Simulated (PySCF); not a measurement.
Atom-mapped SMILES (the numbers label the heavy atoms): `[CH3:1][C@H:2]([OH:3])[C:4]#[N:5]`; H(Xn) means a hydrogen on atom n.

How the numbers were obtained: shieldings: GIAO B97-2/pcSseg-2, geometry from PBE0-D3(BJ)/def2-TZVP, in PySCF 2.14 (no solvent model, non-relativistic Hamiltonian, equivalent nuclei averaged, one computed conformer).

Chemical shifts δ = σref − σ; 13C, 1H against TMS; 17O against H2O; 15N against NH3, all at this level.

```tsv
atoms	nucleus	count	δ (ppm)
C4	13C	1	126.6
O3	17O	1	64.3
N5	15N	1	293.8
H(O3)	1H	1	0.74
H(C2)	1H	1	4.32
H(C1)	1H	3	?
C1	13C	1	26.3
C2	13C	1	?
```

Fill in the missing shifts.

Answers


- C2: 62.1 ppm, sp3 CH bonded to O, α to a nitrile; pulled downfield by the heteroatom
- H(C1): 1.45 ppm, hydrogen on a methyl carbon

OH and NH positions are those of a molecule without intermolecular hydrogen bonds; in solution they move with solvent, concentration and temperature, and exchange usually removes their couplings. Shifts are as computed. Against solution values, carbons near 30 ppm lie about +3 ppm off and those near 130 ppm about +7 ppm. Of 1211 compounds with measured shifts, 218 miss one by over three times the rms of a fit or turn the order of signals round; such compounds aren't used in these exercises. Experimental scales use liquid or dissolved standards, which lie at an offset from isolated NH3 (liquid NH3: subtract about 20 ppm) and H2O (liquid H2O: subtract about 36 ppm). Unscaled 15N shifts of sp2 nitrogen come out 20 to 40 ppm too high even then.

Cost: the B97-2/pcSseg-2 NMR shielding run behind this (10 atoms in its input) took 36 s of wall time on one thread of Arm Neoverse N1, with a peak memory of 0.88 GiB. The host was shared with other jobs, which can slow a run.
